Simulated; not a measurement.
Zinc-blende CuCl: smallest direct gap on the k points sampled by level of theory

No measured gap is given here.

| level (code) | value (eV) | cell (Å³/atom) |
|---|---|---|
| LDA | 0.39 | 19.84 |
| PBE | 0.54 | 19.84 |
| RPBE | 0.68 | 19.84 |
| PBE-D4 | 0.62 | 19.03 |
| PBEsol-D3(BJ) | 0.63 | 17.89 |
| rVV10 | 0.32 | 19.98 |
| LC-ωPBE | 7.55 | 19.43 |
| PBE0 | 3.08 | 19.84 |
| Hartree–Fock | 11.06 | 19.84 |

Computed values are for a static lattice.  Values are at the measured cell; PBE-D4 at the level's own equilibrium cell; PBEsol-D3(BJ) at the level's own equilibrium cell; rVV10 at the level's own relaxed cell; LC-ωPBE at the level's own relaxed cell. Cutoffs and k meshes differ between the levels. The program's density-functional and Hartree–Fock values are scalar-relativistic unless marked +SOC, with PAW data made under PBE.

The program is a quantum-chemistry and plane-wave code.
